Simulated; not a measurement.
in.yaml

```yaml
crystal:
  periodic: [false, false, false]
  atoms:
    - {symbol: Al, position_ang: [0.000000, 0.000000, 1.048117]}
    - {symbol: C, position_ang: [0.000000, 0.000000, -1.889168]}
    - {symbol: H, position_ang: [0.000000, 1.381786, -2.772781]}
    - {symbol: H, position_ang: [0.000000, -1.381786, -2.772780]}
basis:
  gaussian: {orbitals: 6-31G}
magnetization: {spin_polarized: false, initial_magnetization: 3}
correlation: {method: fic_mrcisd_q, electrons: valence, active_space: {window: {electrons: 3, orbitals: 8}, states: [{multiplicity: 4, weights: [1, 1]}]}}
```

```sh
$ dft run in.yaml --threads 1 --pin off --events-out ev --progress --plain --max-ram 2393MiB
```

The program prints:

```
564 factors; integrals over basis functions are off by at most 4.7e-8 eV
mean field evaluation 1: about -7633.1157 eV, gradient 6.1e0 eV
mean field evaluation 2: about -7633.1176 eV, gradient 6.1e0 eV
mean field evaluation 4: about -7634.2591 eV, gradient 1.8e0 eV
mean field evaluation 8: about -7634.4594 eV, gradient 2.1e-1 eV
mean field evaluation 16: about -7634.4597 eV, gradient 1.9e-3 eV
mean field evaluation 32: about -7634.7260 eV, gradient 6.8e-1 eV
mean field evaluation 64: about -7634.4620 eV, gradient 6.3e-1 eV
mean field evaluation 96: about -7634.9337 eV, gradient 1.1e-6 eV
mean field evaluation 128: about -7634.9527 eV, gradient 2.2e-1 eV
mean field evaluation 160: about -7634.9990 eV, gradient 8.7e-2 eV
mean field -7635.00057407 eV, -280.5810959077 hartree, gradient 4.4e-6 eV, S^2 3.750000; 15 other end points of the search recorded, 0 dependent functions left out
reference -7635.00057407 eV, -280.5810959077 hartree; 12, 9 occupied and 14, 17 virtual orbitals, 564 factors
state -7635.11604846 eV, -280.5853395132 hartree
state -7635.03612429 eV, -280.5824023541 hartree
...
state -7635.11604846 eV, -280.5853395132 hartree; corrected -7639.00016766 eV, -280.7280782614 hartree
...
contracted CI cycle   3: correlation -3.31209042 eV, -0.1217170778 hartree, residual 1.51e0 eV
contracted CI cycle   4: correlation -3.37738214 eV, -0.1241165045 hartree, residual 5.30e-1 eV
contracted CI cycle   5: correlation -3.38576233 eV, -0.1244244706 hartree, residual 2.10e-1 eV
contracted CI cycle   6: correlation -3.38705001 eV, -0.1244717920 hartree, residual 8.20e-2 eV
contracted CI cycle   7: correlation -3.38725018 eV, -0.1244791483 hartree, residual 3.65e-2 eV
contracted CI cycle   8: correlation -3.38729271 eV, -0.1244807110 hartree, residual 1.89e-2 eV
contracted CI cycle   9: correlation -3.38730475 eV, -0.1244811536 hartree, residual 9.18e-3 eV
contracted CI cycle  10: correlation -3.38730746 eV, -0.1244812531 hartree, residual 3.81e-3 eV
contracted CI cycle  11: correlation -3.38730786 eV, -0.1244812680 hartree, residual 1.36e-3 eV
contracted CI cycle  12: correlation -3.38730792 eV, -0.1244812700 hartree, residual 5.50e-4 eV
state -7635.03612429 eV, -280.5824023541 hartree; corrected -7638.90550329 eV, -280.7245994099 hartree
Total energy: -7638.95283548 eV, -280.7263388356 hartree
```

The total printed last is the weighted mean of the 2 states, 0.047 eV above the lowest of them, and is no single state's energy.

Ran on 1 thread of Intel Xeon 6975P-C, shared host: 3.3 s wall, 0.21 GiB peak host memory.
